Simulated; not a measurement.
The gradient vanishes at this geometry of ClF3.

```xyz
4

Cl     0.1932    -0.3438    -0.0042
F      1.6838     0.5470    -0.0113
F     -0.6199     1.0834     0.0118
F     -1.3330    -1.1720     0.0037
```
Charge 0, spin multiplicity 1.

Q: Minimum or saddle, according to PBE/def2-TZVP, restricted?

A: Minimum. Vibrational wavenumbers (cm⁻¹): 272, 312, 380, 499, 686, 690.
